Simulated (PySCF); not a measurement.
Ranking problems on computed properties.

All species are isolated and taken at one optimised geometry, non-relativistic unless stated. Electronic properties by PySCF.

The conformers computed, where there is a choice (atom-mapped SMILES and torsion angles):
- `[CH3:1][c:2]1[cH:3][c:4]([F:5])[c:6]([S:7](=[O:8])(=[O:9])[Cl:10])[s:11]1`: C4–C6–S7–O8 -35°
- `[CH3:1][O:2][C:3](=[O:4])[c:5]1[s:6][c:7]([CH3:8])[p:9][c:10]1[CH3:11]`: C1–O2–C3–O4 0°, O2–C3–C5–S6 0°
- `[CH3:1][C:2](=[O:3])[CH2:4][P:5]1(=[O:6])[CH2:7][CH2:8][CH2:9]1`: C1–C2–C4–P5 -92°, C2–C4–P5–O6 65°
- `[CH:1]#[C:2]/[CH:3]=[CH:4]\[Si@@H:5]([C:6]#[N:7])[CH:8]=[O:9]`: C3–C4–Si5–C6 -46°, C4–Si5–C8–O9 116°
- `[H]/[N:1]=[CH:2]\[c:3]1[cH:4][cH:5][cH:6][cH:7][n:8]1`: N1–C2–C3–C4 180°
- `[F:1][C:2]([F:3])([F:4])/[CH:5]=[P:6]\[c:7]1[cH:8][cH:9][cH:10][cH:11][n:12]1`: F1–C2–C5–P6 -48°, C5–P6–C7–C8 -73°
- `[CH2:1]=[CH:2][c:3]1[cH:4][cH:5][c:6]([S:7](=[O:8])(=[O:9])[Cl:10])[s:11]1`: C1–C2–C3–C4 -179°, C5–C6–S7–O8 -158°
- `[CH3:1][C:2](=[O:3])[CH2:4][P@@:5]1(=[O:6])[CH2:7][C@H:8]1[CH3:9]`: C1–C2–C4–P5 -87°, C2–C4–P5–O6 68°

The conformers of `CC(=O)[C@@H]1COCC[SiH2]1` aren't listed.

Question: Rank by HOMO energy, highest first (PBE0/pcSseg-1 at GFN2-xTB geometries).
A. `Cn1nc2cccc(F)c2n1`
B. `Cc1nnn2c(F)cccc12`
C. `CC(=O)[C@@H]1COCC[SiH2]1`
D. `C(CP1(CCC1)=O)(=O)C`
E. `COC(=O)c1sc(C)pc1C`
F. `Cc1cc(F)c(S(=O)(=O)Cl)s1`

Answer: B (-6.48 eV), A (-6.73 eV), E (-6.89 eV), C (-7.03 eV), D (-7.41 eV), F (-7.75 eV).

Q: By how much do the two ends of that ranking differ?

A: By 1.27 eV, between `Cc1nnn2c(F)cccc12` and `Cc1cc(F)c(S(=O)(=O)Cl)s1`.

Question: Rank by smallest rotational constant, lowest first (GFN2-xTB).
A. `c1(ncccc1)/P=C\C(F)(F)F`
B. `CN1N=C2C=CC=C(F)C2=N1`
C. `C#C/C=C\[Si@@H](C#N)C=O`
D. `c1(/C=N\[H])ccccn1`

Answer: A (0.546 GHz), B (0.673 GHz), C (0.930 GHz), D (1.269 GHz).

Question: Rank by dipole moment, lowest first (PBE0/pcSseg-1 at GFN2-xTB geometries).
A. `c1cc2[nH]ccc2[nH]1`
B. `COC(=O)C1=C(C)P=C(C)S1`
C. `C#C/C=C\[Si@@H](C#N)C=O`
D. `C=CC1=CC=C(S(=O)(=O)Cl)S1`
E. `[H]/N=C\c1ccccn1`
F. `Cn1nc2cccc(F)c2n1`

Answer: A (0.00 D), F (1.87 D), B (2.21 D), C (3.33 D), E (4.33 D), D (5.68 D).

Question: Rank by HOMO–LUMO gap, lowest first (PBE0/pcSseg-1 at GFN2-xTB geometries).
A. `O=S(c1c(cc(s1)C)F)(Cl)=O`
B. `c1(cccc2n1nnc2C)F`
C. `[Si@H](C#N)(C=O)/C=C\C#C`
D. `CC(=O)C[P@@]1(=O)C[C@H]1C`
E. `[H]/N=C\c1ccccn1`

Answer: C (4.94 eV), B (5.09 eV), A (5.62 eV), E (5.75 eV), D (6.24 eV).

Time and hardware: 12 timed runs behind this (PBE0/pcSseg-1 NMR shielding; inputs of 14 to 21 atoms) took 18 s to 2 min of wall time each (median 58 s), on one thread of various AMD EPYC, Arm Neoverse and Intel Xeon processors (where recorded). Some hosts were shared with other jobs, which can slow a run.
